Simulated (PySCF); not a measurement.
Theory: core-valence-separated Tamm–Dancoff BHandHLYP/aug-pcX-1 (pcseg-1 on H) in PySCF, non-relativistic, gas phase, PBE0-D3(BJ)/def2-SVP geometry. The energies are unshifted.

Main lines of an unknown, eV (oscillator strength): C K: 283.2 (0.051), 284.0 (0.071), 285.1 (0.008), 285.3 (0.010), 285.5 (0.018); N K: 400.5 (0.018), 401.7 (0.004), 402.0 (0.002), 402.2 (0.009), 402.3 (0.003). Listed: the first five lines at most of each edge with a tenth or more of its strongest line's intensity; roots within 0.03 eV on the same or equivalent atoms are summed. Only the lowest roots were sought, and the top ones are left out.

Question: Which candidate gives them?
A. `CC(C)(C)N=C`
B. `C(C)N(C)C=C`
C. `CN1CC1(C)C`
D. `C/C=N/C(C)C`

Answer: B. 

- `C=CN(C)CC`: C K: 283.2 (0.051), 284.0 (0.071), 285.1 (0.008), 285.3 (0.010), 285.5 (0.018); N K: 400.5 (0.018), 401.7 (0.004), 402.0 (0.002), 402.2 (0.009), 402.3 (0.003). First C line listed at 283.2 eV, hole on the terminal =CH2 carbon (1s→π*); first N line listed at 400.5 eV, hole on the enamine nitrogen.
- `C=NC(C)(C)C`: C K: 282.9 (0.064), 285.4 (0.037), 285.7 (0.015), 285.7 (0.015), 286.0 (0.027); N K: 396.0 (0.063), 402.2 (0.010). First C line listed at 282.9 eV, hole on the imine carbon (1s→π*); first N line listed at 396.0 eV, hole on the imine nitrogen.
- `CN1CC1(C)C`: C K: 285.3 (0.011), 285.4 (0.009), 286.0 (0.029), 286.1 (0.011), 286.1 (0.030); N K: 400.5 (0.038), 400.8 (0.005), 401.8 (0.016), 402.1 (0.007). First C line listed at 285.3 eV, hole on the methyl carbon; first N line listed at 400.5 eV, hole on the tertiary amine nitrogen.
- `C/C=N/C(C)C`: C K: 283.1 (0.069), 285.3 (0.023), 285.5 (0.010), 285.9 (0.032), 286.0 (0.042); N K: 396.2 (0.060), 402.1 (0.007). First C line listed at 283.1 eV, hole on the imine carbon (1s→π*); first N line listed at 396.2 eV, hole on the imine nitrogen.

One conformer each; other structures than these candidates weren't tested.

The values belong to the conformer `[CH2:1]=[CH:2][N:3]([CH3:4])[CH2:5][CH3:6]`: C1–C2–N3–C4 -2°, C2–N3–C5–C6 84°.

Time and hardware: 4 timed runs behind this (inputs of 17 atoms) took 19 to 69 s of wall time each, on one thread of Arm Neoverse N1 or Arm Neoverse V2 (where recorded). Some hosts were shared, so the times are rough.
